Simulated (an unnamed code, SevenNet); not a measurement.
**1T (CdI2-type) HfTe2: properties by level of theory**

```tsv
level (code)	equilibrium lattice constant a (Å)	c axis length (Å)	enthalpy of formation (eV/atom)
SevenNet-0 (SevenNet)	3.970	6.692	-0.839
LDA (unnamed code)	3.837	6.507	-0.816
PBEsol (unnamed code)	3.876	6.627	-0.813
PBE-D4 (unnamed code)	3.905	6.618	-0.816
HSE06 (unnamed code)	3.998	7.157	-1.010
PBE0 (unnamed code)	4.004	7.122	-1.017
```

Caveats: the cell comes from a level without a dispersion term, which matters for the spacing of layers, chains or molecules (SevenNet-0, which learnt from PBE and PBE+U data, LDA, PBEsol, HSE06, PBE0); the HSE06 cell is still under a pressure of 0.04 GPa, which in so soft a crystal leaves c slightly short, so the small difference in c between HSE06 and PBE0 is not resolved; the relaxation could not lower the start's symmetry, so the cell can be a saddle point above a distorted one (SevenNet-0, LDA, PBEsol, PBE-D4, HSE06, PBE0). The unnamed code's density-functional and Hartree–Fock values are scalar-relativistic unless marked +SOC, with PAW data made under PBE.

The unnamed code is an electronic-structure program.
